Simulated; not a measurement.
Input (CAM-B3LYP/def2-TZVPD):

Input:
```yaml
crystal:
  periodic: [false, false, false]
  atoms:
    - {symbol: C, position_ang: [-0.01831353, -0.22571553, 1.21152738]}
    - {symbol: N, position_ang: [-0.01645639, 0.58055635, 0.00241189]}
    - {symbol: C, position_ang: [-0.04281511, -0.21633908, -1.21261938]}
    - {symbol: H, position_ang: [0.79457957, -0.96984525, 1.25371388]}
    - {symbol: H, position_ang: [0.06101238, 0.42028397, 2.08676885]}
    - {symbol: H, position_ang: [-0.96384423, -0.76890494, 1.28362309]}
    - {symbol: H, position_ang: [0.79201558, 1.18956731, -0.00340397]}
    - {symbol: H, position_ang: [0.76900106, -0.96005667, -1.27698220]}
    - {symbol: H, position_ang: [0.01885451, 0.43641726, -2.08426242]}
    - {symbol: H, position_ang: [-0.98965234, -0.75902850, -1.26978846]}
basis:
  gaussian:
    orbitals: def2-TZVPD
hamiltonian:
  xc: {name: CAM-B3LYP}
total_charge: 1
magnetization: {spin_polarized: true, initial_magnetization: 1}
```

End of the output:

```
integrals: 0.07 GiB planned
884 factors; their error is unknown
integrals: 0.11 GiB planned
453 factors; integrals over basis functions are off by at most 4.4e-6 eV
mean field: 1.09 GiB planned
mean field evaluation 1: about -3659.9510 eV, gradient 4.4e1 eV
mean field evaluation 2: about -3661.9664 eV, gradient 3.9e1 eV
mean field evaluation 4: about -3668.4829 eV, gradient 2.5e0 eV
mean field evaluation 8: about -3668.5136 eV, gradient 4.1e-2 eV
mean field evaluation 16: about -3668.4860 eV, gradient 2.5e-4 eV
mean field -3668.48604082 eV, -134.8143754110 hartree, gradient 2.7e-5 eV, S^2 0.754780; 0 other end points of the search recorded, 0 dependent functions left out
reference -3668.48614581 eV, -134.8143792694 hartree; 13, 12 occupied and 161, 162 virtual orbitals, 884 factors
Total energy: -3668.48614581 eV, -134.8143792694 hartree
```
